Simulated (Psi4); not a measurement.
# CH2O (SMILES [CH2][O]) at UB2PLYP/aug-cc-pVDZ (density fitting, density fitting for correlation, sweep point 8)

Aim: the vertical ionisation energy of CH2O at UB2PLYP/aug-cc-pVDZ (density fitting, density fitting for correlation, sweep point 8), from 2 runs. Input form: a Python script.

The results are computed with Psi4 1.11.

4 further runs of the same task are left out: 4 set aside as unsound or not needed.

### Step 1. The molecule

The species is CH2O (4 atoms), meant as a triplet with charge 0. As SMILES, `[CH2][O]`. Geometry: relaxed at GFN2-xTB.

Bond lengths: C1–O2 1.274 Å, C1–H3 1.103 Å, C1–H4 1.103 Å. Angles: O2–C1–H3 116.8°, O2–C1–H4 116.8°, H3–C1–H4 107.0°.

### Step 2. The energy at UB2PLYP/aug-cc-pVDZ (density fitting, density fitting for correlation, sweep point 8)

The input, calc.py:

```python
import psi4

psi4.set_memory(1600000000)
psi4.set_num_threads(1)
psi4.set_output_file('run.log', False)

m = psi4.geometry("""
0 3
C      0.053560    -0.032980    -0.216490
O      0.971140     0.673500     0.315200
H     -0.951980     0.417180    -0.270270
H     -0.072720    -1.057700     0.171560
units angstrom
symmetry c1
""")

psi4.set_options({
    'basis': 'aug-cc-pVDZ',
    'reference': 'uks',
    'puream': True,
    'scf_type': 'df',
    'num_frozen_docc': 2,
    'dft_radial_points': 250,
    'dft_spherical_points': 1202,
    'maxiter': 150,
})

result = psi4.energy('b2plyp')
print('E =', round(result, 9))
for k, v in sorted(psi4.core.scalar_variables().items()):
    print(f'{k:45s} {v:18.10f}')
```

Started as:

```sh
$ python calc.py
```

run.log, shortened:

```text
[...]
  Running in c1 symmetry.
[...]
  Nuclear repulsion =   30.166843978305476
[...]
  Multiplicity = 3
[...]
  Nalpha       = 9
  Nbeta        = 7
[...]
    Number of basis functions: 64
[...]
   @DF-UKS iter   1:  -114.13202480114951   -5.51153e-01   5.18009e-03 ADIIS/DIIS
[...]
   @DF-UKS iter  10:  -114.20767209291206   -8.60868e-09   2.31392e-07 DIIS
[...]
   @S^2 Observed:                2.012018592E+00
[...]
    Orbital Energies [Eh]
    ---------------------
    Alpha Occupied:
       1A    -19.846661     2A    -10.688232     3A     -1.263789
       4A     -0.774452     5A     -0.616736     6A     -0.581452
       7A     -0.535888     8A     -0.431465     9A     -0.264429
    Alpha Virtual:
      10A      0.013517    11A      0.038368    12A      0.055925
      13A      0.076430    14A      0.120016    15A      0.131913
      16A      0.165506    17A      0.196733    18A      0.196888
      19A      0.216232    20A      0.218328    21A      0.245835
      22A      0.332121    23A      0.338453    24A      0.377922
      25A      0.390582    26A      0.466364    27A      0.473276
[...]
  @DF-UKS Final Energy:  -114.20767209291206
   => Energetics <=
    Nuclear Repulsion Energy =             30.1668439783054758
    One-Electron Energy =                -214.8582134543836730
    Two-Electron Energy =                  77.5032135460399871
    DFT Exchange-Correlation Energy =      -7.0195161628738543
    Empirical Dispersion Energy =           0.0000000000000000
    VV10 Nonlocal Energy =                  0.0000000000000000
    Total Energy =                       -114.2076720929120626
[...]
 Multipole Moments:
 ------------------------------------------------------------------------------------
     Multipole            Electronic (a.u.)      Nuclear  (a.u.)        Total (a.u.)
 ------------------------------------------------------------------------------------
 L = 1.  Multiply by 2.5417464519 to convert [e a0] to [Debye]
 Dipole X            :          1.4063733           -1.9044757           -0.4981025
 Dipole Y            :          0.9349773           -1.2067611           -0.2717838
 Dipole Z            :          0.3220841           -0.2378567            0.0842274
 Magnitude           :                                                    0.5736434
[...]
```

The script printed:

```text
E = -114.302868298
B2PLYP DOUBLE-HYBRID CORRECTION ENERGY             -0.0951962050
B2PLYP TOTAL ENERGY                              -114.3028682980
CURRENT ENERGY                                   -114.3028682980
CURRENT REFERENCE ENERGY                         -114.2076720929
DD SOLVATION ENERGY                                 0.0000000000
DFT FUNCTIONAL TOTAL ENERGY                      -114.2076720929
DFT TOTAL ENERGY                                 -114.3028682980
DFT VV10 ENERGY                                     0.0000000000
DFT XC ENERGY                                      -7.0195161629
DOUBLE-HYBRID CORRECTION ENERGY                    -0.0951962050
GRID ELECTRONS ALPHA                                9.0000000006
GRID ELECTRONS BETA                                 7.0000000007
GRID ELECTRONS TOTAL                               16.0000000013
NUCLEAR REPULSION ENERGY                           30.1668439783
ONE-ELECTRON ENERGY                              -214.8582134544
PCM POLARIZATION ENERGY                             0.0000000000
PE ENERGY                                           0.0000000000
SCF ITERATION ENERGY                             -114.2076720929
SCF ITERATIONS                                     10.0000000000
SCF TOTAL ENERGY                                 -114.2076720929
TWO-ELECTRON ENERGY                                77.5032135460
XC GRID RADIAL POINTS                             250.0000000000
XC GRID SPHERICAL POINTS                         1202.0000000000
XC GRID TOTAL POINTS                          1160773.0000000000
```

Run time: 64 s. Hardware: 1 thread of AMD EPYC 7R43 (Zen 3), shared host; peak memory 1.4 GiB.

### Step 3. The doublet cation

The input, ch2o.py:

```python
import psi4

psi4.set_memory('1600 MB')
psi4.set_num_threads(1)
psi4.core.set_output_file('output.dat', False)

molecule = psi4.geometry("""
1 2
C      0.053560    -0.032980    -0.216490
O      0.971140     0.673500     0.315200
H     -0.951980     0.417180    -0.270270
H     -0.072720    -1.057700     0.171560
units angstrom
symmetry c1
""")

psi4.set_options({
    'basis': 'aug-cc-pVDZ',
    'reference': 'uks',
    'puream': True,
    'scf_type': 'df',
    'num_frozen_docc': 2,
    'dft_radial_points': 250,
    'dft_spherical_points': 1202,
    'maxiter': 150,
})

e_tot = psi4.energy("b2plyp")
print('E =', round(e_tot, 9))
```

Started as:

```sh
$ python ch2o.py
```

output.dat, shortened:

```text
[...]
  Running in c1 symmetry.
[...]
  Nuclear repulsion =   30.166843978305476
[...]
  Multiplicity = 2
[...]
  Nalpha       = 8
  Nbeta        = 7
[...]
    Number of basis functions: 64
[...]
   @DF-UKS iter   1:  -113.85200572532999   -2.71134e-01   2.87168e-03 DIIS/ADIIS
[...]
   @DF-UKS iter  11:  -113.89080955619083   -6.47836e-08   8.39620e-07 DIIS
[...]
   @S^2 Observed:                7.836107617E-01
[...]
    Orbital Energies [Eh]
    ---------------------
    Alpha Occupied:
       1A    -20.240811     2A    -11.101784     3A     -1.624300
       4A     -1.105364     5A     -0.968703     6A     -0.927246
       7A     -0.853811     8A     -0.775522
    Alpha Virtual:
       9A     -0.365288    10A     -0.165906    11A     -0.135366
      12A     -0.123027    13A     -0.094779    14A     -0.052856
      15A     -0.044171    16A     -0.022332    17A     -0.016768
      18A     -0.011332    19A      0.001858    20A      0.006583
      21A      0.026913    22A      0.108425    23A      0.112232
      24A      0.152437    25A      0.168960    26A      0.215903
[...]
  @DF-UKS Final Energy:  -113.89080955619083
   => Energetics <=
    Nuclear Repulsion Energy =             30.1668439783054758
    One-Electron Energy =                -209.1041823278146410
    Two-Electron Energy =                  71.8822825583131078
    DFT Exchange-Correlation Energy =      -6.8357537649947790
    Empirical Dispersion Energy =           0.0000000000000000
    VV10 Nonlocal Energy =                  0.0000000000000000
    Total Energy =                       -113.8908095561908311
[...]
 Multipole Moments:
 ------------------------------------------------------------------------------------
     Multipole            Electronic (a.u.)      Nuclear  (a.u.)        Total (a.u.)
 ------------------------------------------------------------------------------------
 L = 1.  Multiply by 2.5417464519 to convert [e a0] to [Debye]
 Dipole X            :          0.8213151           -1.9044757           -1.0831607
 Dipole Y            :          0.4567503           -1.2067611           -0.7500109
 Dipole Z            :         -0.1097150           -0.2378567           -0.3475717
 Magnitude           :                                                    1.3625562
[...]
```

The script printed:

```text
E = -113.988299454
```

Wall time 67 s (1 thread of AMD EPYC 7R43 (Zen 3), shared host); peak memory 1.4 GiB.

### Step 4. Results

At UB2PLYP/aug-cc-pVDZ (density fitting, density fitting for correlation, sweep point 8), 2 core orbitals frozen:

```
                                                                quantity          value
                                              triplet CH2O: total energy  -114.30287 Eh
  triplet CH2O: HOMO energy (SCF part's orbitals) (highest over α and β)       -7.20 eV
   triplet CH2O: LUMO energy (SCF part's orbitals) (lowest over α and β)       -2.25 eV
                                                      triplet CH2O: ⟨S²⟩          2.012
                                            doublet cation: total energy  -113.98830 Eh
doublet cation: HOMO energy (SCF part's orbitals) (highest over α and β)      -21.10 eV
 doublet cation: LUMO energy (SCF part's orbitals) (lowest over α and β)      -11.15 eV
                                                    doublet cation: ⟨S²⟩          0.784
                      vertical ionisation energy (to the doublet cation)       8.560 eV
```

In words: Removing an electron at fixed nuclei costs 8.56 eV (197 kcal/mol).
